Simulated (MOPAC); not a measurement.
# PM6-D3H4 run of C4H8S2 (1,3-dithiane)

Aim: the vertical ionisation energy of C4H8S2 (1,3-dithiane) at PM6-D3H4, from 2 runs. 

Program for the calculation: MOPAC 23.2.5.

1 further run of the same task is left out (set aside as unsound or not needed).

### 1 The system as given

C4H8S2 has 14 atoms, charge 0, and is taken as a singlet. SMILES: `C1CSCSC1`. The shape was relaxed beforehand at PM6-D3H4. The six-membered ring is boat-like, not the chair, which as a rule lies lower.

Bond lengths: C1–C2 1.527 Å, C2–S3 1.817 Å, S3–C4 1.812 Å, C4–S5 1.812 Å, C1–C6 1.527 Å, S5–C6 1.817 Å, C1–H7 1.121 Å, C1–H8 1.121 Å, C2–H9 1.116 Å, C2–H10 1.117 Å, C4–H11 1.115 Å, C4–H12 1.115 Å, C6–H13 1.116 Å, C6–H14 1.117 Å. Some angles: C1–C2–S3 111.4°, C2–C1–C6 114.5°, C2–S3–C4 102.3°, S3–C4–S5 111.7°, C4–S5–C6 102.3°, C1–C6–S5 111.4°, C1–C2–H9 110.7°, C1–C2–H10 110.9°, S3–C2–H9 105.5°, S3–C2–H10 109.0°.

### 2 Vibrational wavenumbers at PM6-D3H4

File calc.mop:

```
THERMO(298,398,100) FORCE PM6-D3H4 AUX(PRECISION=6) T=10M THREADS=1
job C4H8S2
C1CSCSC1
C      0.204173 1     1.313757 1     0.329958 1
C     -0.574085 1     0.887720 1    -0.912372 1
S      0.152601 1    -0.593420 1    -1.673824 1
C     -0.284122 1    -1.890482 1    -0.486899 1
S     -0.420697 1    -1.237969 1     1.197674 1
C      0.743348 1     0.156944 1     1.167545 1
H     -0.474707 1     1.942713 1     0.962932 1
H      1.074180 1     1.949561 1     0.020224 1
H     -0.528011 1     1.680302 1    -1.697348 1
H     -1.642097 1     0.680484 1    -0.661293 1
H      0.518048 1    -2.662697 1    -0.536433 1
H     -1.273253 1    -2.333212 1    -0.747384 1
H      0.867016 1     0.466012 1     2.233226 1
H      1.725135 1    -0.197588 1     0.771246 1
```

Started as:

```console
mopac calc.mop
```

calc.out:

```text
MOPAC v23.2.5
PM6-D3H4 CALCULATION RESULTS
[...]
           Empirical Formula: C4 H8 S2  =    14 atoms
      MOLECULAR POINT GROUP   :   C2
[...]
 DIPOLE           X         Y         Z       TOTAL
 POINT-CHG.    -0.707    -0.886    -0.660     1.311
 HYBRID        -0.070    -0.088    -0.066     0.130
 SUM           -0.777    -0.974    -0.725     1.442
          GRADIENT NORM =   0.03334
[...]
          ZERO POINT ENERGY      66.317 KCAL/MOL
[...]
 FREQUENCY            40.45         S  3 -- C  4         +14.2% (999.0%)      0.2%
[...]
 FREQUENCY           163.32         C  1 -- C  6         +13.4% (276.9%)      0.1%
[...]
 FREQUENCY          2742.43         C  4 -- H 12         +48.6% ( 67.7%)     97.7%
[...]
 FREQUENCY          2756.43         C  6 -- H 13         +17.8% ( 41.1%)     97.5%
[...]
 FREQUENCY          2757.28         C  2 -- H  9         +25.8% ( 49.3%)     98.0%
[...]
 FREQUENCY          2763.29         C  1 -- H  7         +36.1% ( 58.3%)     98.1%
[...]
   TEMP. (K)   PARTITION FUNCTION   H.O.F.    ENTHALPY  HEAT CAPACITY ENTROPY
                                   KCAL/MOL   CAL/MOLE    CAL/K/MOL  CAL/K/MOL
 298.00  VIB.     0.4091D+02                  2529.2775    18.5917    15.8625
         ROT.     0.1224D+06                   888.2803     2.9808    26.2616
         INT.     0.5008D+07                  3417.5578    21.5725    42.1242
         TRA.     0.1274D+28                  1480.4672     4.9680    40.2649
         TOT.                        7.043    4898.0250    26.5405    82.3890
 298.00  VIB.     0.4091D+02                  2529.2775    18.5917    15.8625
         ROT.     0.1224D+06                   888.2803     2.9808    26.2616
[...]
           FORCE CONSTANT IN CARTESIAN COORDINATES (Millidynes/A)
    ATOM   CHEMICAL       X               Y               Z
   NUMBER   SYMBOL  FORCE CONSTANT  FORCE CONSTANT  FORCE CONSTANT
      1       C        7.293893        6.835126        6.546419
      2       C        6.597382        4.962089        6.195095
      3       S        1.204983        3.601292        3.480345
      4       C        4.685757        5.300524        4.816568
      5       S        3.394521        1.338077        3.554024
      6       C        5.895335        6.343350        5.515881
      7       H        1.116691        3.375370        1.078468
      8       H        1.131171        0.744751        3.694607
      9       H        1.161940        1.276821        3.005019
     10       H        1.185917        1.499212        2.793740
[...]
 * JOB ENDED NORMALLY *
[...]
```

Wall time 0.5 s (1 thread of Arm Neoverse N1, shared host).

### 3 The doublet cation: the energy at PM6-D3H4

File run.mop:

```
PM6-D3H4 DISP CHARGE=1 UHF 1SCF THREADS=1 AUX(PRECISION=6)
C4H8S2 charge 1

C      0.204173 1     1.313757 1     0.329958 1
C     -0.574085 1     0.887720 1    -0.912372 1
S      0.152601 1    -0.593420 1    -1.673824 1
C     -0.284122 1    -1.890482 1    -0.486899 1
S     -0.420697 1    -1.237969 1     1.197674 1
C      0.743348 1     0.156944 1     1.167545 1
H     -0.474707 1     1.942713 1     0.962932 1
H      1.074180 1     1.949561 1     0.020224 1
H     -0.528011 1     1.680302 1    -1.697348 1
H     -1.642097 1     0.680484 1    -0.661293 1
H      0.518048 1    -2.662697 1    -0.536433 1
H     -1.273253 1    -2.333212 1    -0.747384 1
H      0.867016 1     0.466012 1     2.233226 1
H      1.725135 1    -0.197588 1     0.771246 1
```

Started as:

```console
mopac run.mop
```

run.out (excerpt; [...] marks lines left out):

```text
MOPAC v23.2.5
PM6-D3H4 CALCULATION RESULTS
[...]
           Empirical Formula: C4 H8 S2  =    14 atoms
      MOLECULAR POINT GROUP   :   C2
[...]
     SCF FIELD WAS ACHIEVED
[...]
                              SUM =        199.77094 KCAL/MOL = FINAL HEAT OF FORMATION
          TOTAL ENERGY            =       -939.31651 EV
          ELECTRONIC ENERGY       =      -4066.82899 EV
          CORE-CORE REPULSION     =       3127.51248 EV
          COSMO AREA              =        141.16 SQUARE ANGSTROMS
          COSMO VOLUME            =        141.17 CUBIC ANGSTROMS
          IONIZATION POTENTIAL    =         12.770419 EV
          ALPHA SOMO LUMO (EV)    =        -14.158 -5.115
          BETA  SOMO LUMO (EV)    =        -12.770 -8.075
          NO. OF ALPHA ELECTRONS  =         18
          NO. OF BETA  ELECTRONS  =         17
          MOLECULAR WEIGHT        =        120.2272         POINT GROUP:  C2
[...]
                             CARTESIAN COORDINATES
   1    C        0.204173000     1.313757000     0.329958000
[...]
              NET ATOMIC CHARGES AND DIPOLE CONTRIBUTIONS
  ATOM NO.   TYPE          CHARGE      No. of ELECS.   s-Pop       p-Pop       d-Pop
    1          C          -0.226762        4.2268     1.09197     3.13480
    2          C          -0.371917        4.3719     1.12672     3.24519
    3          S           0.396450        5.6035     1.92227     3.53299     0.14829
    4          C          -0.510076        4.5101     1.15687     3.35320
    5          S           0.408426        5.5916     1.92165     3.52086     0.14906
    6          C          -0.373044        4.3730     1.12701     3.24603
    7          H           0.178043        0.8220     0.82196
    8          H           0.178425        0.8216     0.82157
    9          H           0.211815        0.7882     0.78819
   10          H           0.199685        0.8003     0.80032
   11          H           0.248289        0.7517     0.75171
   12          H           0.248155        0.7518     0.75184
[...]
 DIPOLE           X         Y         Z       TOTAL
 POINT-CHG.    -0.030    -0.144     0.047     0.154
 HYBRID        -0.019    -0.128    -0.036     0.135
 SUM           -0.049    -0.272     0.012     0.276
[...]
                    (S**2)  =    0.761986
[...]
 * JOB ENDED NORMALLY *
[...]
```

Wall time 0.08 s (1 thread of Arm Neoverse N1, shared host).

### 4 Results

At PM6-D3H4:

| quantity | value |
| --- | --- |
| run 2, PM6-D3H4: heat of formation | 7.0 kcal/mol |
| run 2, PM6-D3H4: lowest harmonic wavenumber | 40 cm⁻¹ |
| run 2, PM6-D3H4: highest harmonic wavenumber | 2763 cm⁻¹ |
| run 2, PM6-D3H4: zero-point energy | 277.5 kJ/mol |
| doublet cation: total energy | -34.51925 Eh |
| doublet cation: HOMO energy (over α and β) | -12.77 eV |
| doublet cation: LUMO energy (over α and β) | -8.07 eV |
| doublet cation: dispersion energy | -5.49 kJ/mol |
| doublet cation: heat of formation | 199.8 kcal/mol |
| doublet cation: ⟨S²⟩ | 0.762 |
| vertical ionisation energy (to the doublet cation) | 8.357 eV |

In words: Removing an electron at fixed nuclei costs 8.36 eV (193 kcal/mol). All 36 modes (run 2, PM6-D3H4) are real, so the shape is a minimum at this level.
